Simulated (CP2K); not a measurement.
# [BCl2]+ (SMILES Cl[B+]Cl) at BLYP-D3(BJ)/DZVP-MOLOPT-SR-GTH (core potential)

What is the energy change on altering one bond length of [BCl2]+ at BLYP-D3(BJ)/DZVP-MOLOPT-SR-GTH (core potential)? 

The calculation is run with CP2K 2026.2.

## 1. Starting point

[BCl2]+ has 3 atoms, charge +1, and is taken as a singlet. SMILES: `Cl[B+]Cl`. Geometry: relaxed at PBE0-D4/def2-TZVP.

Bond lengths: Cl1–B2 1.610 Å, B2–Cl3 1.610 Å. Angles: Cl1–B2–Cl3 180.0°.

## 2. A single-point energy at BLYP-D3(BJ)/DZVP-MOLOPT-SR-GTH (core potential)

The input, gas.inp:

```
&GLOBAL
    PROJECT gas
    RUN_TYPE ENERGY
    PRINT_LEVEL MEDIUM
&END GLOBAL
&FORCE_EVAL
    METHOD QS
    &DFT
        BASIS_SET_FILE_NAME BASIS_MOLOPT
        POTENTIAL_FILE_NAME GTH_POTENTIALS
        CHARGE 1
        MULTIPLICITY 1
        &QS
            METHOD GPW
            EPS_DEFAULT 1.0E-10
        &END QS
        &MGRID
            CUTOFF 400
            REL_CUTOFF 50
            NGRIDS 4
        &END MGRID
        &POISSON
            PERIODIC NONE
            POISSON_SOLVER MULTIPOLE
        &END POISSON
        &SCF
            SCF_GUESS ATOMIC
            EPS_SCF 1.0E-06
            MAX_SCF 80
            ADDED_MOS 5
            &DIAGONALIZATION
                ALGORITHM STANDARD
            &END DIAGONALIZATION
            &MIXING
                METHOD PULAY_MIXING
                ALPHA 0.2
                NBUFFER 8
            &END MIXING
        &END SCF
        &XC
            &XC_FUNCTIONAL BLYP
            &END XC_FUNCTIONAL
            &VDW_POTENTIAL
                POTENTIAL_TYPE PAIR_POTENTIAL
                &PAIR_POTENTIAL
                    TYPE DFTD3(BJ)
                    PARAMETER_FILE_NAME dftd3.dat
                    REFERENCE_FUNCTIONAL BLYP
                    R_CUTOFF 15
                &END PAIR_POTENTIAL
            &END VDW_POTENTIAL
        &END XC
        &PRINT
            &MOMENTS
                PERIODIC F
                REFERENCE COM
                MAX_MOMENT 1
            &END MOMENTS
            &MO ON
                ENERGIES T
                OCCUPATION_NUMBERS T
                NDIGITS 6
                &EACH
                    QS_SCF 0
                &END EACH
                ADD_LAST NUMERIC
            &END MO
            &HIRSHFELD OFF
            &END HIRSHFELD
        &END PRINT
    &END DFT
    &SUBSYS
        &CELL
            ABC [angstrom] 9.5 8.6 8.2
            PERIODIC NONE
        &END CELL
        &COORD
            Cl     3.482085     5.085690     3.494705
            B      4.750015     4.300030     4.100005
            Cl     6.017915     3.514310     4.705295
        &END COORD
        &KIND Cl
            BASIS_SET DZVP-MOLOPT-SR-GTH-q7
            POTENTIAL GTH-BLYP-q7
        &END KIND
        &KIND B
            BASIS_SET DZVP-MOLOPT-SR-GTH-q3
            POTENTIAL GTH-BLYP-q3
        &END KIND
    &END SUBSYS
&END FORCE_EVAL
```

Command:

```bash
$ OMP_NUM_THREADS=1 cp2k.psmp -i gas.inp -o gas.out
```

What it wrote:

```text
CP2K| version string:                                       CP2K version 2026.2
 CP2K| Input file name                                                   gas.inp

 GLOBAL| Basis set file name                                        BASIS_MOLOPT
 GLOBAL| Potential file name                                      GTH_POTENTIALS
 GLOBAL| Coordinate file name                                      __STD_INPUT__
 GLOBAL| Method name                                                        CP2K
 GLOBAL| Project name                                                        gas
 GLOBAL| Run type                                                         ENERGY
 GLOBAL| FFT library                                                       FFTW3
 GLOBAL| Diagonalization library                                       ScaLAPACK
 GLOBAL| Global print level                                               MEDIUM
 GLOBAL| Total number of message passing processes                             1
 GLOBAL| Number of threads for this process                                    1
 GLOBAL| CPU model name                                 Intel(R) Xeon(R) 6975P-C

 CELL| Volume [angstrom^3]:                                           669.940000
 CELL| Vector a [angstrom]:       9.500     0.000     0.000   |a| =     9.500000
 CELL| Vector b [angstrom]:       0.000     8.600     0.000   |b| =     8.600000
 CELL| Vector c [angstrom]:       0.000     0.000     8.200   |c| =     8.200000
 CELL| Angle (b,c), alpha [degree]:                                    90.000000
 CELL| Angle (a,c), beta  [degree]:                                    90.000000
 CELL| Angle (a,b), gamma [degree]:                                    90.000000
 CELL| Numerically orthorhombic:                                             YES
 CELL| Periodicity                                                          NONE

 GENERATE|  Preliminary Number of Bonds generated:                             0
 GENERATE|  Achieved consistency in connectivity generation.

 PW_GRID| Information for grid number                                          1
 PW_GRID| Cutoff [a.u.]                                                     35.3
 PW_GRID| spherical cutoff:                                                   NO
 PW_GRID|   Bounds   1              0      49                Points:          50
 PW_GRID|   Bounds   2              0      49                Points:          50
 PW_GRID|   Bounds   3              0      49                Points:          50
 PW_GRID| Volume element (a.u.^3)  0.3617E-01     Volume (a.u.^3)      4520.9793
 PW_GRID| Grid span                                                    HALFSPACE

 DFT| Spin restricted Kohn-Sham (RKS) calculation                            RKS
 DFT| Multiplicity                                                             1
 DFT| Number of spin states                                                    1
 DFT| Charge                                                                   1
 DFT| Self-interaction correction (SIC)                                       NO
 DFT| Cutoffs: density                                              1.000000E-10
 DFT|          gradient                                             1.000000E-10
 DFT|          tau                                                  1.000000E-10
 DFT|          cutoff_smoothing_range                               0.000000E+00
 DFT| XC density smoothing                                                  NONE
 DFT| XC derivatives                                                          PW

 FUNCTIONAL| BECKE88:
 FUNCTIONAL| LYP:

 vdW POTENTIAL|                                                   Pair Potential
 vdW POTENTIAL|          DFT-D3 (Version 3.1)
 vdW POTENTIAL|          Potential Form: S. Grimme et al, JCP 132: 154104 (2010)
 vdW POTENTIAL|          BJ Damping: S. Grimme et al, JCC 32: 1456 (2011)
 vdW POTENTIAL|          Cutoff Radius [Bohr]:                             28.35
 vdW POTENTIAL|          s6 Scaling Factor:                               1.0000
 vdW POTENTIAL|          a1 Damping Factor:                               0.4298
 vdW POTENTIAL|          s8 Scaling Factor:                               2.6996
 vdW POTENTIAL|          a2 Damping Factor:                               4.2359
 vdW POTENTIAL|          Cutoff for CN calculation:                   0.1000E-05

 QS| Method:                                                                 GPW
 QS| Density plane wave grid type                        NON-SPHERICAL FULLSPACE
 QS| Number of grid levels:                                                    4
 QS| Density cutoff [a.u.]:                                                200.0
 QS| Multi grid cutoff [a.u.]: 1) grid level                               200.0
 QS|                           2) grid level                                66.7
 QS|                           3) grid level                                22.2
 QS|                           4) grid level                                 7.4
 QS| Grid level progression factor:                                          3.0
 QS| Relative density cutoff [a.u.]:                                        25.0
 QS| Interaction thresholds: eps_pgf_orb:                                1.0E-05
 QS|                         eps_filter_matrix:                          0.0E+00
 QS|                         eps_core_charge:                            1.0E-12
 QS|                         eps_rho_gspace:                             1.0E-10
 QS|                         eps_rho_rspace:                             1.0E-10
 QS|                         eps_gvg_rspace:                             1.0E-05
[... 120 lines left out ...]
  Step     Update method      Time    Convergence         Total energy    Change
[... 1 line left out ...]
  Decoupling Energy:                                               0.1051746263
[... 1 line left out ...]
  Decoupling Energy:                                               0.1043863650
[... 1 line left out ...]
  Decoupling Energy:                                               0.1021681280
[... 1 line left out ...]
  Decoupling Energy:                                               0.1021116942
[... 1 line left out ...]
  Decoupling Energy:                                               0.1021470231
[... 1 line left out ...]
  Decoupling Energy:                                               0.1021190053
[... 1 line left out ...]
  Decoupling Energy:                                               0.1021067853
[... 1 line left out ...]
  Decoupling Energy:                                               0.1021033373
[... 1 line left out ...]
  Decoupling Energy:                                               0.1021023409
[... 1 line left out ...]
  Decoupling Energy:                                               0.1021021284
[... 1 line left out ...]
  Decoupling Energy:                                               0.1021020054
[... 1 line left out ...]
  Decoupling Energy:                                               0.1021019765
[... 1 line left out ...]
  Decoupling Energy:                                               0.1021019671
[... 1 line left out ...]
  Decoupling Energy:                                               0.1021019558
[... 1 line left out ...]
  Decoupling Energy:                                               0.1021019514
[... 2 lines left out ...]
  *** SCF run converged in    15 steps ***

  Electronic density on regular grids:        -16.0000000000       -0.0000000000
  Core density on regular grids:               16.9999999982       -0.0000000018
  Total charge density on r-space grids:        0.9999999982
  Total charge density g-space grids:           0.9999999982

  Overlap energy of the core charge distribution:               0.00000346238018
  Self energy of the core charge distribution:                -73.41438278923154
  Core Hamiltonian energy:                                     17.10424936348106
  Hartree energy:                                              30.37503001316481
  Exchange-correlation energy:                                 -6.46961138031374
  Dispersion energy:                                           -0.00564883526687

  Total energy:                                               -32.41036016578610

 MO| EIGENVALUES AND OCCUPATION NUMBERS
 MO|
 MO|  Index      Eigenvalue [a.u.]        Eigenvalue [eV]             Occupation
 MO|      1              -1.082441             -29.454722               2.000000
 MO|      2              -1.071456             -29.155808               2.000000
 MO|      3              -0.728210             -19.815611               2.000000
[... 9 lines of this table left out ...]
 MO|     13              -0.001370              -0.037286               0.000000
 MO| Sum:                                                              16.000000
 MO| E(Fermi):           -0.567519 a.u.        -15.442977 eV
 MO| Band gap:            0.233339 a.u.          6.349487 eV

 !-----------------------------------------------------------------------------!
                     Mulliken Population Analysis

 #  Atom  Element  Kind  Atomic population                           Net charge
       1     Cl       1          6.693705                              0.306295
       2     B        2          2.612589                              0.387411
       3     Cl       1          6.693706                              0.306294
 # Total charge                             16.000000                  1.000000

 !-----------------------------------------------------------------------------!

 ELECTRIC/MAGNETIC MOMENTS
  Reference Point [Bohr]              8.97620288      8.12582987      7.74787839
  Charges
    Electronic=    -16.00000000    Core=    17.00000000    Total=     1.00000000
  Dipoles are based on the traditional operator.
  Dipole moment [Debye]
    X=  0.3182547E-04 Y=  0.8194971E-04 Z=  0.9858371E-05  Total=      0.0000885

 ENERGY| Total FORCE_EVAL ( QS ) energy [hartree]            -32.410360165786102

 MEMORY| Estimated peak process memory [MiB]                                1038

 -------------------------------------------------------------------------------
 ----                             MULTIGRID INFO                            ----
 -------------------------------------------------------------------------------
 count for grid        1:           2554          cutoff [a.u.]          200.00
 count for grid        2:           2498          cutoff [a.u.]           66.67
 count for grid        3:           1258          cutoff [a.u.]           22.22
 count for grid        4:            343          cutoff [a.u.]            7.41
 total gridlevel count  :           6653

 -------------------------------------------------------------------------------
 -                                                                             -
 -                                T I M I N G                                  -
 -                                                                             -
 -------------------------------------------------------------------------------
 SUBROUTINE                       CALLS  ASD         SELF TIME        TOTAL TIME
                                MAXIMUM       AVERAGE  MAXIMUM  AVERAGE  MAXIMUM
 CP2K                                 1  1.0    0.094    0.094   10.768   10.768
 qs_energies                          1  2.0    0.000    0.000   10.330   10.330
 scf_env_do_scf                       1  3.0    0.000    0.000   10.053   10.053
 scf_env_do_scf_inner_loop           15  4.0    0.001    0.001   10.052   10.052
 qs_ks_update_qs_env                 15  5.0    0.000    0.000    7.221    7.221
 rebuild_ks_matrix                   15  6.0    0.000    0.000    7.220    7.220
 qs_ks_build_kohn_sham_matrix        15  7.0    0.003    0.003    7.220    7.220
 fft_wrap_pw1pw2                    275 10.1    0.006    0.006    5.555    5.555
 fft_wrap_pw1pw2_200                182 11.4    0.163    0.163    5.367    5.367
 qs_vxc_create                       15  8.0    0.000    0.000    5.192    5.192
 xc_vxc_pw_create                    15  9.0    0.104    0.104    5.191    5.191
 xc_pw_derive                        90 11.0    0.001    0.001    3.359    3.359
 xc_rho_set_and_dset_create          15 10.0    0.308    0.308    2.641    2.641
 fft3d_s                            276 12.0    2.470    2.470    2.484    2.484
 xc_pw_divergence                    15 10.0    0.001    0.001    2.390    2.390
 -------------------------------------------------------------------------------

 -------------------------------------------------------------------------------
```

Wall time 12 s (1 thread of Intel Xeon 6975P-C (Granite Rapids), shared host); peak memory 1 GiB.

(Continued in part 2 of 2.)
